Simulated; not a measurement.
How the surface energy of the (110) face of bcc Ba moves with the method

No measured value is used here.

```json
[
 {"level (code)": "LDA", "value (J/m²)": "0.41"},
 {"level (code)": "PBE", "value (J/m²)": "0.31"},
 {"level (code)": "PBEsol", "value (J/m²)": "…"}
]
```

Task: What belongs in the gaps?

Result: 
- PBEsol, value (J/m²): 0.37

Computed faces are unreconstructed. Each level is taken at its own relaxed cell. The program's density-functional and Hartree–Fock values are scalar-relativistic unless marked +SOC, with PAW data made under PBE.
